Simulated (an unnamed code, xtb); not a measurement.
Two isomers of C3H5FOS

Structure I: `CS[C@H](F)C=O`, a singlet. Structure II: `CC(=S)OCF`, a singlet. Both are isolated molecules in the gas phase, relaxed with r2SCAN-D4/def2-SVP; each stands in its lowest conformer found.

Q: Estimate which is lower in electronic energy at CCSD(T)/def2-SVP + ΔMP2/def2-TZVPP, and by roughly how much.

A: The CCSD(T)/def2-SVP + ΔMP2/def2-TZVPP calculation puts structure II lower, by 7.4 kcal/mol.

How the difference moves with the method:

```csv
level,geometry,E(II) − E(I) (kcal/mol),departure from the last row (kcal/mol),"job, with rough time for the two"
GFN2-xTB,GFN2-xTB,−19.5,−12.1,optimisation
HF/STO-3G,GFN2-xTB,+0.4,+7.8,"single point, 0.94 s"
r2SCAN-D4/def2-SVP//GFN2-xTB,GFN2-xTB,−11.8,−4.4,"single point, 5 s"
r2SCAN-D4/def2-SVP,r2SCAN-D4/def2-SVP,−11.6,−4.3,"optimisation, 86 s"
HF/def2-SVP,r2SCAN-D4/def2-SVP,−10.3,−3.0,part of the CCSD(T) run
MP2/def2-SVP,r2SCAN-D4/def2-SVP,−9.7,−2.4,part of the CCSD(T) run
CCSD(T)/def2-SVP,r2SCAN-D4/def2-SVP,−9.0,−1.6,single point
CCSD(T)/def2-SVP + ΔMP2/def2-TZVPP,r2SCAN-D4/def2-SVP,−7.4,,"single point, 50 s"
```

As drawn, II has 1 C=S, 2 C–O in place of 2 C–S, 1 C=O.

HF/STO-3G finds them nearly level. The largest departure from CCSD(T)/def2-SVP + ΔMP2/def2-TZVPP is that of GFN2-xTB, 12.1 kcal/mol. The last row adds to CCSD(T) the change of the MP2 difference between the two basis sets, here +1.6 kcal/mol.

With thermal terms from frequencies at re-optimised GFN2-xTB minima (ideal gas, soft modes damped towards free rotors, one conformer each, 298.15 K, 1 atm): the zero-point term adds +1.3 kcal/mol; ΔH is −6.2 and ΔG −6.1 kcal/mol.

The correlated steps freeze 10 core orbitals. Mirror images aren't counted in ΔG. Codes used: unnamed code, xtb 6.7.1; the last row on 2 threads of Arm Neoverse V1 on a shared host.
